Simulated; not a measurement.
We consider bcc Nb, described by HSE06 (PAW).

An unreconstructed slab of the (111) face, at its r²SCAN geometry and not relaxed again under HSE06 (forces up to 0.35 eV/Å remain), has 12 atoms, two equal faces of 18.914 Å² each and an energy of -54644.9059 eV. A bulk cell of 3 atoms with the same orientation and in-plane k mesh has -13662.7057 eV. Energies are extrapolated to zero smearing.

Numerical settings: plane-wave cutoff 500 eV, 6×6×1 k mesh (along the axes of the cell as run), Fermi–Dirac smearing 0.1 eV, scalar-relativistic PAW data made under PBE.

Worked out: γ = (E_slab − N E_bulk per atom)/2A = [-54644.9059 − 12 × (-13662.7057/3)]/(2 × 18.914) = 0.1564 eV/Å². With 16.022 J/m² per eV/Å² this is 2.51 J/m², or 2.96 eV per surface cell and face.

Note: exact exchange on metals is sensitive to the k mesh and can open a false gap; the run warned that its exchange threshold was loose for the stress.
